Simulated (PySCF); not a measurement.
PySCF input:

```python
from pyscf import gto, scf, dft

mol = gto.M(
    atom='''
    C    -0.00000000   -0.00000000   -0.16250200
    H     0.00000000    0.00000000    0.97501202
    ''',
    basis='def2-tzvpd',
    charge=1,
    spin=0,
    verbose=4,
)

mf = scf.RHF(mol).density_fit(auxbasis='def2-universal-jkfit')
mf.conv_tol = 1e-9
mf.max_cycle = 100
mf.max_memory = 1500
mf.kernel()
if not mf.converged:
    mf = mf.newton()
    mf.kernel(mf.make_rdm1())
mf.analyze()
```

Q: Predict the final energy.

A: -37.90778 Eh (HF/def2-TZVPD).
